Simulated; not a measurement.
System: tetradymite Bi₂Te₃. Method: r²SCAN+rVV10 (PAW).

Settings: plane-wave cutoff 560 eV, 10×10×10 k mesh, Fermi–Dirac smearing 0.01 eV, scalar-relativistic PAW data made under PBE.

The cell is scaled about its equilibrium volume:

Shape and atoms are relaxed at each volume.

| V (Å³/atom) | P (GPa) | direct gap at Γ (eV) | c (Å) | a (Å) |
|---|---|---|---|---|
| 33.587 | 1.40 | 0.554 | 30.644 | 4.357 |
| 34.286 | 0.64 | 0.610 | 30.997 | 4.377 |
| 34.986 | 0.00 | 0.676 | 31.383 | 4.394 |
| 35.686 | -0.48 | 0.754 | 31.809 | 4.408 |
| 36.385 | -0.84 | 0.845 | 32.286 | 4.418 |

A straight line through the gaps at Γ against ln V gives a volume deformation potential dE_g(Γ)/d ln V of 3.6 eV: the gap at Γ narrows under compression.

Note: the bulk modulus comes from volumes at which shape and atoms were relaxed.

Spin–orbit coupling is not included. In real Bi₂Te₃ it inverts the bands at Γ, so neither these gaps nor the sign of their change with volume can be carried over to the real material.

The program is a first-principles code.
